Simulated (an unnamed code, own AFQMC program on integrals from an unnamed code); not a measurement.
The Sn2–C1 bond of CH$_{9}$N$_{3}$Sn, singlet, worked out

```xyz
14

C    -1.5628    1.2293   -0.0241
Sn    0.1444   -0.0699    0.0317
N     1.7098    0.3726    1.2554
N    -0.4786   -1.8679    0.7840
N     1.0281   -0.0128   -1.8116
H    -2.0671    1.1554   -0.9986
H    -2.2683    0.9478    0.7703
H    -1.2434    2.2698    0.1289
H     1.4622    0.3553    2.2426
H     2.1354    1.2755    1.0560
H     0.2320   -2.5956    0.7292
H    -1.3215   -2.2309    0.3430
H     0.3946   -0.2130   -2.5830
H     1.8223   -0.6448   -1.8949
```

The molecule and both fragments are relaxed with PBE0/def2-SVP; the fragments keep their bonds.

Basis def2-SVP with its core potentials. Only valence electrons are correlated. The unnamed code and our own AFQMC program on the same integrals; the CISD trial comes from CCSD amplitudes, and released means the phaseless constraint is let go. Uncertainties: one standard error, sampling alone. No spin–orbit coupling.

Total energies in eV. CBS is CCSD(T) at the limit of def2-TZVPP/QZVPP (extrapolated itself); the highest rung of each member is named.

Cautions: inner d shell frozen; no spin-orbit coupling; CH₉N₃Sn (singlet): the released value is read at 0.63 1/Eh with a noise of 19 meV, more than in the cases checked, later times being too noisy (meV from the phaseless value at times in 1/Eh: -2 ± 15 at 0.21, -1 ± 19 at 0.42, 10 ± 19 at 0.63, -20 ± 23 at 0.90); SnN₃H₆ (doublet): the released value is read at 0.90 1/Eh with a noise of 15 meV, more than in the cases checked (meV from the phaseless value at times in 1/Eh: -2 ± 10 at 0.21, -12 ± 8 at 0.42, -33 ± 11 at 0.63, -9 ± 15 at 0.90); CH3 (doublet): full CI with its own frozen core.

```csv
member,count,CCSD(T)/def2-SVP,highest rung in def2-SVP,which,CCSD(T)/CBS
"SnN₃H₆, doublet",+1,-10359.1099,-10359.1920 ± 0.0145,released AFQMC,-10372.2192
CH3 (doublet),+1,-1079.8638,-1079.8769,FCI,-1082.4474
"CH₉N₃Sn, singlet",-1,-11441.8331,-11441.8996 ± 0.0186,released AFQMC,-11457.7431
```

Problem. Work out the best estimate of the bond energy: the CCSD(T)/CBS difference plus the step from CCSD(T) to the highest rung.

Solution. Sums with the counts: CCSD(T)/CBS 3.0765 eV, highest rung 2.8307 eV, CCSD(T)/def2-SVP 2.8594 eV. The step is 2.8307 − 2.8594 = -0.0287 eV, so the best estimate is 3.0765 + (-0.0287) = 3.0478 eV, with sampling noise 0.024 eV. The step is under twice that noise, so its sign is open. The basis set is worth 0.217 eV of it. Zero-point, core-correlation and spin–orbit terms aren't in it.

Best estimates are given only where the step beyond CCSD(T) is under 0.3 eV and no member's determinant is very poor (T1 over 0.05, or 0.07 for open shells, ⟨S²⟩ too high by 0.3, two states mixed), so the hardest cases are missing from such tables.

Each member of a difference takes its own highest rung, so a best estimate needn't equal the limit plus the step of one row. Released energies are given only where the last usable release times agree within the noise; a slower fall can still hide under it. The exponents were fitted on light atoms, and def2 sets of heavy atoms don't grow evenly, so the limit is rough here.

Run times on AMD EPYC 7R13 (Zen 3): PBE/def2-SVP in the unnamed code (2 runs), 4 to 4.9 s each on one thread; PBE0/def2-SVP in the unnamed code (2 runs), 4.9 to 7.5 s each on one thread; CCSD(T)/def2-SVP in the unnamed code (2 runs), 9 to 17 s each on one NVIDIA H100 GPU, with one thread. The times give a sense of scale, and aren't a controlled comparison. The hosts and some GPUs were shared, and the unnamed code was a development build.
